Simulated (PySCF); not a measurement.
Cards and structures have been mixed up. Pair them.

Structures:
1. `[C-]#[O+]`
2. `[SiH3]O[SiH]1CC=CC1`
3. `C=C[SiH2]O`
4. `CCCC/C(=C\Br)[Se]CCOC`

Card P (geometry PBE0-D3(BJ)/def2-SVP):
* Rotational constant B (linear): 57.924 GHz
* Static isotropic polarisability (B3LYP/def2-SVPD): 13.0 au
* 13C chemical shifts (computed TMS as zero) by class (GIAO B97-2/pcSseg-2): 197.9 (1 C) ppm
* Strongest line among the 10 lowest singlet transitions (TDDFT B3LYP/def2-SVPD): S9 at 12.27 eV (101 nm, f = 0.299)
* Dipole moment (B3LYP/def2-SVPD): 0.11 D
* Lowest triplet excitation (Tamm–Dancoff) (TDA B3LYP/def2-SVPD): 5.96 eV
* Vertical ionisation energy (ΔSCF B3LYP/def2-SVPD): 14.17 eV

Card Q (geometry PBE0-D3(BJ)/def2-SVP):
* Rotational constants A, B, C: 0.578, 0.234, 0.178 GHz
* Static isotropic polarisability (CAM-B3LYP/def2-SVPD): 170.7 au
* Lowest triplet excitation (Tamm–Dancoff) (TDA CAM-B3LYP/def2-SVPD): 3.75 eV
* Strongest line among the 10 lowest singlet transitions (TDDFT CAM-B3LYP/def2-SVPD): S6 at 6.29 eV (197 nm, f = 0.211)
* Isotropic shieldings of nuclei other than C and H, by class (GIAO PBE0/pcSseg-1): 305 (1 O), 1462 (1 Se), 2111 (1 Br) ppm
* Dipole moment (CAM-B3LYP/def2-SVPD): 2.85 D
* 13C chemical shifts (computed TMS as zero) by class (GIAO PBE0/pcSseg-1): 158.2 (1 C), 124.8 (1 C), 73.0 (1 C), 59.4 (1 C), 37.3 (1 C), 36.7 (1 C), 32.7 (1 C), 26.8 (1 C), 16.4 (1 C) ppm

Card R (geometry PBE0-D3(BJ)/def2-SVP):
* Rotational constants A, B, C: 10.796, 4.198, 3.167 GHz
* Static isotropic polarisability (CAM-B3LYP/def2-SVPD): 55.7 au
* Lowest singlet excitation (TDDFT CAM-B3LYP/def2-SVPD): 6.63 eV (187 nm, f = 0.005)
* Strongest line among the 10 lowest singlet transitions (TDDFT CAM-B3LYP/def2-SVPD): S3 at 7.25 eV (171 nm, f = 0.272)
* Lowest triplet excitation (Tamm–Dancoff) (TDA CAM-B3LYP/def2-SVPD): 4.21 eV
* Dipole moment (CAM-B3LYP/def2-SVPD): 1.66 D
* 13C chemical shifts (computed TMS as zero) by class (GIAO CAM-B3LYP/pcSseg-2): 151.8 (1 C), 149.3 (1 C) ppm

Card S (geometry PBE0-D3(BJ)/def2-SVP):
* Rotational constants A, B, C: 3.266, 1.102, 1.035 GHz
* Static isotropic polarisability (B3LYP/def2-SVPD): 98.7 au
* Point group: C1
* Strongest line among the 6 lowest singlet transitions (TDDFT B3LYP/def2-SVPD): S6 at 6.97 eV (178 nm, f = 0.129)
* Lowest singlet excitation (TDDFT B3LYP/def2-SVPD): 6.20 eV (200 nm, f = 0.001)
* HOMO energy (B3LYP/def2-SVPD): -6.95 eV

All species are isolated and taken at one optimised geometry, non-relativistic unless stated. Electronic properties by PySCF. NMR classes are plain means over equivalent atoms (diastereotopic ones count apart unless rotation or inversion swaps them), as if these changed places fast.

**Question.** Which card belongs to which structure?

**Answer.** P = 1, Q = 4, R = 3, S = 2. What ties each card to its structure:
- 1 (card P), CO, monoisotopic mass 28.0 u, 2 heavy atoms: 1 C in 1 class; a linear rotor with B = 57.924 GHz, the highest such constant on the cards; polarisability 13.0 au for 14 electrons; dipole 0.11 D.
- 2 (card S), C4H10OSi2, monoisotopic mass 130.0 u, 7 heavy atoms: an asymmetric top with C = 1.035 GHz; polarisability 98.7 au for 70 electrons.
- 3 (card R), C2H6OSi, monoisotopic mass 74.0 u, 4 heavy atoms: 2 C in 2 classes; the least shielded carbon (151.8 ppm) is an alkene CH carbon; an asymmetric top with C = 3.167 GHz; polarisability 55.7 au for 40 electrons; dipole 1.66 D.
- 4 (card Q), C9H17BrOSe, monoisotopic mass 300.0 u, 12 heavy atoms: 9 C in 9 classes; the least shielded carbon (158.2 ppm) is a fully substituted alkene carbon; an asymmetric top with C = 0.178 GHz, the lowest such constant on the cards; polarisability 170.7 au for 148 electrons; dipole 2.85 D. NMR values of atoms bound to Br and Se lack the spin–orbit term that these neighbours bring.

Wall-clock times: B97-2/pcSseg-2 NMR shielding (2 atoms), 1.2 s; CAM-B3LYP/pcSseg-2 NMR shielding (10 atoms), 24 s; TDDFT B3LYP/def2-SVPD (2 runs, 2 to 17 atoms), 1.9 to 63 s each; PBE0-D3(BJ)/def2-SVP geometry optimisation (4 runs, 2 to 29 atoms), 1.4 s to 12 min each; PBE0/pcSseg-1 NMR shielding (29 atoms), 2.7 min; TDDFT CAM-B3LYP/def2-SVPD (2 runs, 10 to 29 atoms), 36 s to 7.2 min each. They ran on one thread of various Arm Neoverse and Intel Xeon processors (where recorded). This isn't a like-for-like benchmark. Some hosts were shared with other jobs, which can slow a run.
